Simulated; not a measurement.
in.yaml

```yaml
crystal:
  periodic: [false, false, false]
  atoms:
    - {symbol: Y, position_ang: [0.000000, 0.000000, 0.000000]}
    - {symbol: Si, position_ang: [0.000000, 0.000000, 2.649000]}
basis:
  gaussian: {orbitals: def2-TZVPP}
total_charge: 1
magnetization: {spin_polarized: true, initial_magnetization: 0}
hamiltonian: {xc: {name: wB97M-V}}
output: {orbitals: {seedname: orbitals}}
```

```sh
$ dft run in.yaml --threads 1 --pin off --events-out ev --progress --plain --max-ram 2816MiB --backend cpu
```

Roughly how long does this take on 1 thread of AMD EPYC 7R13, shared host, and how much host memory?

90 s wall and 0.46 GiB.

```
  # Of w^i u^j: cxij and so on, Table III.
  gx(w, u) = 1 - cx + cx01*u + cx10*w
  gss(w, u) = css00 + css04*u^4 + css10*w + css20*w^2 + css43*w^4*u^3
  gos(w, u) = cos00 + cos10*w + (cos20 + cos21*u)*w^2 + (cos60 + cos61*u)*w^6
      + integral(e_c_pw_mod_opposite_spin*gos(b97_w_opposite, b97_u_opposite)) + vv10(b, c)
640 factors; their error is unknown
176 factors; integrals over basis functions are off by at most 9.2e-5 eV
mean field evaluation 1: about -8902.2022 eV, gradient 2.2e1 eV
mean field evaluation 2: about -8897.0385 eV, gradient 3.5e1 eV
mean field evaluation 4: about -8907.0577 eV, gradient 1.0e0 eV
mean field evaluation 8: about -8907.1089 eV, gradient 1.2e-1 eV
mean field evaluation 16: about -8907.1223 eV, gradient 2.3e-3 eV
mean field evaluation 32: about -8907.1393 eV, gradient 3.2e-1 eV
mean field evaluation 64: about -8907.1170 eV, gradient 6.2e-1 eV
mean field evaluation 96: about -8905.5883 eV, gradient 1.7e-2 eV
mean field evaluation 128: about -8905.5883 eV, gradient 3.5e-2 eV
mean field evaluation 160: about -8907.4861 eV, gradient 8.7e-2 eV
mean field evaluation 192: about -8907.1223 eV, gradient 1.2e-4 eV
mean field -8907.48783933 eV, -327.3441403832 hartree, gradient 1.3e-5 eV, S^2 1.003180; 13 other end points of the search recorded, 0 dependent functions left out
reference -8907.48788599 eV, -327.3441420979 hartree; 12, 12 occupied and 86, 86 virtual orbitals, 640 factors
Total energy: -8907.48788599 eV, -327.3441420979 hartree
```
